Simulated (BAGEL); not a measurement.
# C3H3F2 (SMILES C=C[C](F)F): ROHF/def2-SVP (density fitting with qzvpp-jkfit)

What is the vertical doublet–quartet gap of C3H3F2 at ROHF/def2-SVP (density fitting with qzvpp-jkfit)? 

The results are computed with BAGEL 1.2.2.

21 further runs of the same task are left out: 5 that didn't finish, 16 set aside as unsound or not needed.

### 1 The structure to begin with

C3H3F2: 8 atoms, total charge 0, spin state doublet. As SMILES, `C=C[C](F)F`. The shape is that of a GFN2-xTB optimisation. This is one conformer, not always the lowest.

Bond lengths: C1–C2 1.370 Å, C2–C3 1.369 Å, C3–F4 1.329 Å, C3–F5 1.329 Å, C1–H6 1.073 Å, C1–H7 1.075 Å, C2–H8 1.080 Å. Angles: C1–C2–C3 124.4°, C2–C3–F4 125.4°, C2–C3–F5 124.1°, F4–C3–F5 110.5°, C1–C2–H8 120.5°, C3–C2–H8 115.1°, C2–C1–H6 120.8°, C2–C1–H7 121.1°, H6–C1–H7 118.1°.

### 2 A single-point energy at ROHF/def2-SVP (density fitting with qzvpp-jkfit)

Contents of input.json:

```json
{ "bagel" : [

{
  "title" : "molecule",
  "basis" : "svp",
  "df_basis" : "qzvpp-jkfit",
  "angstrom" : true,
  "geometry" : [
    { "atom" : "C", "xyz" : [       0.082710,       0.936920,       0.856750 ] },
    { "atom" : "C", "xyz" : [      -0.184120,      -0.306090,       0.346540 ] },
    { "atom" : "C", "xyz" : [       0.029110,      -0.669280,      -0.956040 ] },
    { "atom" : "F", "xyz" : [       0.518150,       0.121830,      -1.905440 ] },
    { "atom" : "F", "xyz" : [      -0.232480,      -1.876830,      -1.445330 ] },
    { "atom" : "H", "xyz" : [      -0.110070,       1.159850,       1.888550 ] },
    { "atom" : "H", "xyz" : [       0.487090,       1.716220,       0.236660 ] },
    { "atom" : "H", "xyz" : [      -0.590390,      -1.082620,       0.978300 ] }
  ]
},

{
  "title" : "rohf",
  "nopen" : 1
},

{
  "title" : "print",
  "file" : "orbitals.molden",
  "orbitals" : true
}

]}
```

The run is started by

```
$ BAGEL_NUM_THREADS=1 BAGEL input.json > input.out
```

What it wrote:

```text
* using 1 threads per process

  ===============================================================
  ===============================================================

  *** Geometry ***

  { "atom" : "C", "xyz" : [      0.156299,      1.770522,      1.619023 ] },
  { "atom" : "C", "xyz" : [     -0.347936,     -0.578426,      0.654866 ] },
  { "atom" : "C", "xyz" : [      0.055010,     -1.264756,     -1.806654 ] },
  { "atom" : "F", "xyz" : [      0.979162,      0.230225,     -3.600760 ] },
  { "atom" : "F", "xyz" : [     -0.439324,     -3.546695,     -2.731278 ] },
  { "atom" : "H", "xyz" : [     -0.208002,      2.191799,      3.568842 ] },
  { "atom" : "H", "xyz" : [      0.920467,      3.243186,      0.447223 ] },
  { "atom" : "H", "xyz" : [     -1.115675,     -2.045855,      1.848719 ] },

  Number of auxiliary basis functions:      433

  Since a DF basis is specified, we compute 2- and 3-index integrals:
    o Being stored without compression. Storage requirement is 0.025 GB

  Number of basis functions:       85
  Number of electrons      :       39

    * METHOD: MOLECULE                             0.18

  *** Open-shell HF ***

  === Nuclear Repulsion ===
   166.0042105140

      * DIIS with orbital gradients will be used.

  === ROHF iteration (svp) ===
      0       -313.68326751          0.03887705           0.09
      1       -313.82456592          0.02620830           0.09
      2       -313.86874957          0.01640413           0.09
      3       -313.90002681          0.00143055           0.09
      4       -313.90034848          0.00046213           0.09
      5       -313.90043598          0.00023788           0.10
      6       -313.90049179          0.00017775           0.09
      7       -313.90054536          0.00016604           0.09
      8       -313.90058986          0.00015282           0.09
      9       -313.90056192          0.00010783           0.10
     10       -313.90049941          0.00003732           0.09
     11       -313.90096901          0.00002242           0.09
     12       -313.90088101          0.00001007           0.10
     13       -313.90088686          0.00000386           0.10
     14       -313.90090860          0.00000124           0.09
     15       -313.90090314          0.00000055           0.09
     16       -313.90090512          0.00000014           0.09
     17       -313.90090473          0.00000004           0.09
     18       -313.90090477          0.00000002           0.09
     19       -313.90090480          0.00000001           0.09
     20       -313.90090480          0.00000001           0.10
    * SCF iteration converged.

    * S^2 (ROHF) is 0.7500

    * Permanent dipole moment:
           (    0.096526,    -0.186704,    -0.616698) a.u.

    * METHOD: ROHF                                 2.10

    * METHOD: PRINT                                0.02

  ===============================================================
```

Wall time 2.4 s (1 thread of Arm Neoverse V1, shared host); peak memory 0.11 GiB.

### 3 The quartet at the same level

Contents of input.json:

```json
{ "bagel" : [

{
  "title" : "molecule",
  "basis" : "svp",
  "df_basis" : "qzvpp-jkfit",
  "angstrom" : "true",
  "geometry" : [
    { "atom" : "C", "xyz" : [    0.082710,    0.936920,    0.856750 ] },
    { "atom" : "C", "xyz" : [   -0.184120,   -0.306090,    0.346540 ] },
    { "atom" : "C", "xyz" : [    0.029110,   -0.669280,   -0.956040 ] },
    { "atom" : "F", "xyz" : [    0.518150,    0.121830,   -1.905440 ] },
    { "atom" : "F", "xyz" : [   -0.232480,   -1.876830,   -1.445330 ] },
    { "atom" : "H", "xyz" : [   -0.110070,    1.159850,    1.888550 ] },
    { "atom" : "H", "xyz" : [    0.487090,    1.716220,    0.236660 ] },
    { "atom" : "H", "xyz" : [   -0.590390,   -1.082620,    0.978300 ] }
  ]
},
{
  "title" : "rohf",
  "nopen" : 3
},
{
  "title" : "print",
  "file" : "orbitals.molden",
  "orbitals" : "true"
}

]}
```

The run is started by

```
$ BAGEL_NUM_THREADS=1 BAGEL input.json > input.out
```

What it wrote:

```text
* using 1 threads per process

  ===============================================================
  ===============================================================

  *** Geometry ***

  { "atom" : "C", "xyz" : [      0.156299,      1.770522,      1.619023 ] },
  { "atom" : "C", "xyz" : [     -0.347936,     -0.578426,      0.654866 ] },
  { "atom" : "C", "xyz" : [      0.055010,     -1.264756,     -1.806654 ] },
  { "atom" : "F", "xyz" : [      0.979162,      0.230225,     -3.600760 ] },
  { "atom" : "F", "xyz" : [     -0.439324,     -3.546695,     -2.731278 ] },
  { "atom" : "H", "xyz" : [     -0.208002,      2.191799,      3.568842 ] },
  { "atom" : "H", "xyz" : [      0.920467,      3.243186,      0.447223 ] },
  { "atom" : "H", "xyz" : [     -1.115675,     -2.045855,      1.848719 ] },

  Number of auxiliary basis functions:      433

  Since a DF basis is specified, we compute 2- and 3-index integrals:
    o Being stored without compression. Storage requirement is 0.025 GB

  Number of basis functions:       85
  Number of electrons      :       39

    * METHOD: MOLECULE                             0.19

  *** Open-shell HF ***

  === Nuclear Repulsion ===
   166.0042105140

      * DIIS with orbital gradients will be used.

  === ROHF iteration (svp) ===
      0       -313.55223258          0.03210981           0.10
      1       -313.67041368          0.01858142           0.10
      2       -313.69771732          0.01090287           0.10
      3       -313.71320994          0.00098316           0.10
      4       -313.71339693          0.00026085           0.10
      5       -313.71348428          0.00009785           0.10
      6       -313.71349613          0.00001514           0.10
      7       -313.71350838          0.00000643           0.10
      8       -313.71350919          0.00000425           0.10
      9       -313.71350936          0.00000286           0.10
     10       -313.71350938          0.00000132           0.10
     11       -313.71350946          0.00000062           0.10
     12       -313.71350944          0.00000023           0.10
     13       -313.71350944          0.00000009           0.10
     14       -313.71350943          0.00000004           0.10
     15       -313.71350943          0.00000002           0.10
     16       -313.71350943          0.00000001           0.10
     17       -313.71350943          0.00000001           0.10
    * SCF iteration converged.

    * S^2 (ROHF) is 3.7500

    * Permanent dipole moment:
           (    0.137969,    -0.250835,    -0.855200) a.u.

    * METHOD: ROHF                                 1.97

    * METHOD: PRINT                                0.02

  ===============================================================
```

Run time: 2.3 s. Hardware: 1 thread of Arm Neoverse V1, shared host; peak memory 0.11 GiB.

### 4 What came out

At ROHF/def2-SVP (density fitting with qzvpp-jkfit):

| quantity | value |
| --- | --- |
| doublet: total energy | -313.90090 Eh |
| doublet: dipole moment | 1.66 D |
| doublet: ⟨S²⟩ | 0.750 |
| quartet: total energy | -313.71351 Eh |
| quartet: dipole moment | 2.29 D |
| quartet: ⟨S²⟩ | 3.750 |
| vertical energy of the quartet above the doublet | 5.099 eV |

In words: At this shape the quartet lies 5.10 eV (492 kJ/mol) above the doublet.
